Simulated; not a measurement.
A nudged elastic band was laid between two geometries of C₂H₂F (5 atoms, charge 0, multiplicity 2).

Method: UKS PBE-D4/def2-SVP.

```yaml
movable_images: 5
climbing_image: yes
spring: 5.0 eV/Å²
optimiser: quadratic models (default)
start_path: through a guess of the saddle point
force_threshold: 0.05 eV/Å
iteration_limit: 60
end_points: relaxed
```

Image 0:

```xyz
5
Properties=species:S:1:pos:R:3
C 0.110 -0.859 0.311
C -0.244 0.371 -0.016
F 0.467 1.168 -0.852
H 0.872 -1.627 0.155
H -1.154 0.872 0.361
```

Image 6:

```xyz
5
Properties=species:S:1:pos:R:3
C -0.249 -0.333 0.309
C 0.009 0.779 -0.370
F 1.006 1.080 -1.170
H 0.432 -1.202 0.254
H -1.148 -0.397 0.936
```

Task: What changes between the two ends?

Result: Bonds broken: C2–H5. Bonds formed: C1–H5.

Task: Give the energies along the band, and the barrier.

Result: The run converged. The highest image is number 3 of 0 to 6, 1.90 eV above the first end and 2.13 eV above the last; the last end lies 0.23 eV below the first. A vibrational analysis at the climbing image gives one clearly imaginary mode, 1897i cm⁻¹: a first-order saddle point.

| image | path coordinate (Å) | energy (eV) | C2–H5 (Å) | C1–H5 (Å) |
| --- | --- | --- | --- | --- |
| 0 | 0.00 | 0.00 | 1.11 | 2.14 |
| 1 | 0.39 | 0.09 | 1.11 | 2.08 |
| 2 | 0.79 | 0.84 | 1.12 | 1.74 |
| 3 | 1.19 | 1.90 | 1.27 | 1.36 |
| 4 | 1.59 | 0.84 | 1.59 | 1.14 |
| 5 | 1.99 | -0.01 | 1.91 | 1.10 |
| 6 | 2.39 | -0.23 | 2.11 | 1.10 |

Task: What is the geometry of the highest image?

Result: 
```xyz
5
Properties=species:S:1:pos:R:3:forces:R:3
C 0.039 -0.641 0.256 0.00 0.00 0.00
C -0.063 0.562 -0.222 0.00 0.00 0.00
F 0.561 1.435 -1.030 0.00 0.00 0.00
H 0.507 -1.626 0.393 0.00 0.00 0.00
H -0.995 0.196 0.561 0.00 0.00 0.00
```

Task: What are the harmonic wavenumbers there?

Result: 1897i, 241, 511, 576, 691, 958, 1804, 2337, 3162 cm⁻¹.

The band took 31 iterations and of the order of 3 core-minutes.

Run time: 3 min on 1 thread of Arm Neoverse V1, with other jobs on the host, peak memory 0.11 GiB.
